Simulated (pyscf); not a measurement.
# Rearrangement: cyclic C₄H₄ (SMILES [C]1C2CC12) [singlet] → cyclic C₄H₄ (SMILES C12C3C1C23)

Gas phase, singlet surface, charge 0. Bonds broken: C1–H7. Bonds formed: C1–C3, C3–H7. Optimised with ωB97X-D3(BJ)/def2-SVP in PySCF. MP2 and CC: frozen core, UHF for open shells. ΔMP2 is the change of the MP2 total energy from the triple- to the quadruple-zeta basis.

Transition state (Å):

```xyz
8

C      0.4130     0.1166     0.4939
C     -0.6511     1.0674     0.1917
C      0.6346     1.6054    -0.3605
C      0.0158     0.3471    -0.8906
H      0.5989    -0.7179     1.1634
H     -1.6000     1.4172     0.5812
H      1.4082     0.9149     0.5760
H     -0.1167    -0.1847    -1.8256
```

One imaginary mode, 966i cm⁻¹; descent along it reached the two sides named.

```tsv
bond	change	reactant side (Å)	saddle	product side
C1–H7	breaks	1.095	1.278	2.439
C1–C3	forms	2.313	1.731	1.475
C3–H7	forms	2.8	1.397	1.081
```

Electronic energies relative to the reactant's lowest minimum found (kcal/mol):

| level | barrier | reaction energy | reverse barrier |
|---|---|---|---|
| ωB97X-D3(BJ)/def2-TZVP | 41.9 | +5.9 | 36.0 |
| PBE/def2-TZVP | 36.2 | +2.0 | 34.2 |
| r²SCAN/def2-TZVP | 38.6 | +5.0 | 33.5 |
| B3LYP-D3(BJ)/def2-TZVP | 44.7 | +9.3 | 35.4 |
| PBE0-D3(BJ)/def2-TZVP | 38.2 | +2.8 | 35.4 |
| M06-2X/def2-TZVP | 37.5 | +0.5 | 37.0 |
| ωB97M-D3(BJ)/def2-TZVP | 43.2 | +9.0 | 34.2 |
| HF/def2-TZVP | 55.0 | +19.3 | 35.8 |
| MP2/def2-QZVPP | 40.7 | +4.6 | 36.1 |
| CCSD/def2-TZVPP | 45.0 | +10.1 | 35.0 |
| CCSD(T)/def2-TZVPP | 44.0 | +10.3 | 33.8 |
| CCSD(T)/def2-TZVPP + ΔMP2(QZVPP) | 43.6 | +9.5 | 34.1 |

With CCSD(T)/def2-TZVPP + ΔMP2(QZVPP) energies and thermal terms (ideal gas, 1 atm, RRHO with modes under 100 cm⁻¹ raised to 100, one conformer, R ln 2 for rigid chiral ones), in kcal/mol:

```json
[
 {"T (K)": "298", "ΔH‡": "40.5", "ΔG‡": "40.6", "ΔH": "+8.7", "ΔG": "+10.2"},
 {"T (K)": "600", "ΔH‡": "40.4", "ΔG‡": "40.7", "ΔH": "+9.2", "ΔG": "+11.4"},
 {"T (K)": "900", "ΔH‡": "40.2", "ΔG‡": "40.9", "ΔH": "+9.5", "ΔG": "+12.5"},
 {"T (K)": "1200", "ΔH‡": "39.9", "ΔG‡": "41.2", "ΔH": "+9.7", "ΔG": "+13.4"}
]
```

cyclic C₄H₄ (SMILES [C]1C2CC12) [singlet] lies 47.9 kcal/mol over its isomer HC≡C–CH=CH₂, and others may lie lower still (electronic energy, ωB97M-D3(BJ)). cyclic C₄H₄ (SMILES C12C3C1C23) lies 56.9 kcal/mol over its isomer HC≡C–CH=CH₂, and others may lie lower still (electronic energy, ωB97M-D3(BJ)). One saddle was located; it need not be the lowest between these sides. The CCSD(T) − MP2 part came from the unnamed code, without density fitting, on the same reference.
